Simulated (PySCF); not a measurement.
Species: C3H6N (charge +1).
Structure used (PBE0-D3(BJ)/def2-SVP), in Å, numbered top down from 1:
```xyz
10
C3H6N angstrom
C      2.227    0.457    0.087
C      1.137   -0.061    0.142
C     -0.168   -0.683    0.207
N     -1.230    0.294   -0.236
H      3.204    0.914    0.041
H     -0.426   -0.998    1.230
H     -0.242   -1.561   -0.452
H     -2.173   -0.118   -0.206
H     -1.053    0.615   -1.199
H     -1.229    1.133    0.361
```

Method used: EOM-IP-CCSD/aug-cc-pVDZ in PySCF, restricted Hartree–Fock reference, frozen core, non-relativistic, gas phase, PBE0-D3(BJ)/def2-SVP geometry.

Hartree–Fock orbital energies give these Koopmans values (eV): HOMO 15.42, HOMO-1 15.68.

Task: What vertical ionisation energies does EOM-IP-CCSD give?

Result: 
```tsv
leading hole (HF orbital)	Koopmans (eV)	EOM-IP-CCSD (eV)	change (eV)	one-hole share
HOMO	15.42	15.49	+0.07	0.97
HOMO-1	15.68	15.76	+0.08	0.97
```

Task: Does the order of the lines follow the orbital energies?

Result: Yes, no two lines change places. The corrections run from +0.07 to +0.08 eV, with a mean of +0.08 eV over the 2 lines; EOM-IP-CCSD lies above the Koopmans value for HOMO and HOMO-1. Koopmans values leave out both the relaxation of the orbitals and the change in correlation energy.

Task: At what kinetic energies would He II light (40.81 eV) eject these electrons?

Result: 25.32 eV (HOMO), 25.05 eV (HOMO-1).

Task: What total energy has the lowest final state, and which wavelength reaches it?

Result: E(CCSD) + ionisation energy = -171.88207 + 0.56916 = -171.31291 Eh, at the geometry of the initial state. The threshold wavelength is 1239.84 eV nm/15.49 eV = 80.0 nm.

One root was sought for each valence orbital with −ε under 21 eV, eight at most, so deeper holes and satellites are missing; no vibrational structure.

Cost: the PySCF run behind this (10 atoms in its input) took 3 min (wall time) on one thread of Arm Neoverse V1, with a peak memory of 2.5 GiB. The host was shared with other jobs, which can slow a run.
